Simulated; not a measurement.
# One elementary step

Start structure (Si$_{2}$H$_{6}$O, singlet), relaxed at PBE0-D4/def2-TZVP:

```
9
angstrom
Si 0.2770 1.5282 0.0245
Si 1.1058 -0.6683 0.4276
H -1.9426 1.1335 -1.2345
O -1.1327 0.6153 -1.1703
H -0.6596 1.3164 1.2177
H -0.0414 -1.6213 0.1717
H 2.2059 -1.1452 -0.4592
H 1.5410 -0.9014 1.8347
H -1.3535 -0.2572 -0.8122
```

The step: Si₂H₄ ([SiH][SiH3]) + H₂O → Si₂H₆O ([OH][SiH2][SiH3]); bonds formed: Si1–H3; dative contacts that become bonds: Si1–O4; bonds broken: H3–O4. Basis: def2-TZVPP and def2-QZVPP; cores frozen in the correlated methods. Extrapolation: Hartree–Fock as exp(−7.88 √X), correlation as X^−2.97. Energies below are by CCSD(T) at an estimated basis limit (MP2 extrapolated from triple and quadruple zeta, plus CCSD(T) − MP2 in triple zeta).

(1) What are the electronic barrier and the energy of the step, from the start structure to the end structure? (Judge from chemistry; the value comes from the calculation.)

The T1 diagnostic stays at or below 0.016. The restricted Hartree–Fock reference is unstable towards an unrestricted one at one or more of these structures.

Answers

(1) By the calculation: Barrier 1.027 eV; step energy -2.429 eV (downhill); reverse barrier, their difference, 3.455 eV. Barrier and step energy count from the start structure, the reverse barrier from the end structure.

The saddle point: One imaginary mode of 1526i cm⁻¹.
```tsv
pair	start (Å)	saddle (Å)	end (Å)
Si1–H3	2.58	1.63	1.49
Si1–O4	2.06	1.91	1.65
H3–O4	0.96	1.26	2.60
```

Zero-point energy (harmonic, PBE0-D4): ZPE is 1.559 eV at the start and 1.414 eV at the saddle, so the barrier goes from 1.027 to 0.882 eV.

First-order rate constant out of the start structure at 498 K by transition-state theory, with harmonic vibrational free energies alone and no tunnelling: ΔA‡ = 0.899 eV, so k = (kB T/h) exp(−ΔA‡/kB T) ≈ 10^4 s⁻¹ (an order of magnitude at best: rotation, the number of equivalent paths and anharmonicity are left out).

Losses and insertions of silylenes and their heavier kin drive the gas-phase chemistry of silicon and germanium vapour deposition.

Labels in which every atom is bracketed show which atoms are joined, not bond orders.

For scale, one of the runs: CCSD(T)/def2-TZVPP, 199 basis functions, launched by `dft run in.yaml --threads 2 --pin off --events-out ev --progress --plain --max-ram 4352MiB`. Hardware: 2 CPU threads of an Arm Neoverse V1, shared host. Wall time 46 s; peak host memory 2.2 GiB.
